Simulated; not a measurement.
A made-up structure of C2H3OS (charge -1), closed shell:

O1  (-0.924, 0.882, 0.124)
C2  (0.328, 0.512, 0.275)
C3  (0.454, -0.521, -0.095)
S4  (-0.972, -1.451, -0.787)
H5  (-1.541, 0.222, -0.275)
H6  (1.177, 1.125, 0.709)
H7  (1.478, -0.769, 0.049)
(Å)

It is relaxed with PBE-D4/def2-SVPD and then PBE0-D4/def2-TZVPD. Atoms count as bonded within 1.22 times the sum of their covalent radii (H–H: 0.88 Å). The end point is not checked to be a true minimum.

Question: Does its bonding change? (Judge from chemistry; the calculation decides.)

Answer: Computed: No: no bond forms or breaks.

Where it ends: The first stage lowers the energy by 4.52 eV in 6 steps. It ends as C₂H₃OS ([OH][CH][CH][S]), total charge -1:
```json
{"atom": "O1", "x (Å)": "-0.9876", "y (Å)": "1.1384", "z (Å)": "0.2081"}
{"atom": "C2", "x (Å)": "0.2587", "y (Å)": "0.5851", "z (Å)": "0.2862"}
{"atom": "C3", "x (Å)": "0.4953", "y (Å)": "-0.6643", "z (Å)": "-0.1404"}
{"atom": "S4", "x (Å)": "-0.7724", "y (Å)": "-1.6533", "z (Å)": "-0.8185"}
{"atom": "H5", "x (Å)": "-1.5081", "y (Å)": "0.4026", "z (Å)": "-0.1974"}
{"atom": "H6", "x (Å)": "1.0060", "y (Å)": "1.2442", "z (Å)": "0.7152"}
{"atom": "H7", "x (Å)": "1.5082", "y (Å)": "-1.0528", "z (Å)": "-0.0532"}
```

Labels in which every atom is bracketed show which atoms are joined, not bond orders.

For scale, one of the runs: PBE0-D4/def2-TZVPD relaxation, 187 basis functions, launched by `dft run in.yaml --threads 2 --pin off --events-out ev --progress --plain --max-ram 4352MiB`. The run took about 26 s on 2 CPU threads of an Arm Neoverse V2 (shared host).
